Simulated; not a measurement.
Spinel ZnGa2O4, treated with PBE-D4 (plane waves, PAW).

Settings: plane-wave cutoff 500 eV, 8×8×8 k mesh, gaussian smearing 0.02 eV, scalar-relativistic PAW data made under PBE.

Cell (relaxed at this level):

```cif
data_Ga4O8Zn2
_chemical_formula_sum 'Zn2 Ga4 O8'
_space_group_name_H-M_alt 'P 1'
_space_group_IT_number 1
_cell_length_a 5.92381
_cell_length_b 5.92381
_cell_length_c 5.92381
_cell_angle_alpha 60.000
_cell_angle_beta 60.000
_cell_angle_gamma 60.000
loop_
_space_group_symop_operation_xyz
  'x, y, z'
loop_
_atom_site_label
_atom_site_type_symbol
_atom_site_fract_x
_atom_site_fract_y
_atom_site_fract_z
_atom_site_occupancy
Zn1 Zn 0.50000 0.50000 0.50000 1
Zn2 Zn 0.75000 0.75000 0.75000 1
Ga1 Ga 0.12500 0.12500 0.62500 1
Ga2 Ga 0.12500 0.62500 0.12500 1
Ga3 Ga 0.12500 0.12500 0.12500 1
Ga4 Ga 0.62500 0.12500 0.12500 1
O1 O 0.88626 0.34121 0.88626 1
O2 O 0.36374 0.36374 0.36374 1
O3 O 0.34121 0.88626 0.88626 1
O4 O 0.36374 0.36374 0.90879 1
O5 O 0.88626 0.88626 0.34121 1
O6 O 0.90879 0.36374 0.36374 1
O7 O 0.88626 0.88626 0.88626 1
O8 O 0.36374 0.90879 0.36374 1
```

Give the computed band gap.


- band gap: 2.50 eV (on the SCF k mesh)

Spin–orbit coupling is not included.

It cost very roughly 2.1 core-minutes of CPU time.

The program is a quantum-chemistry and plane-wave code.
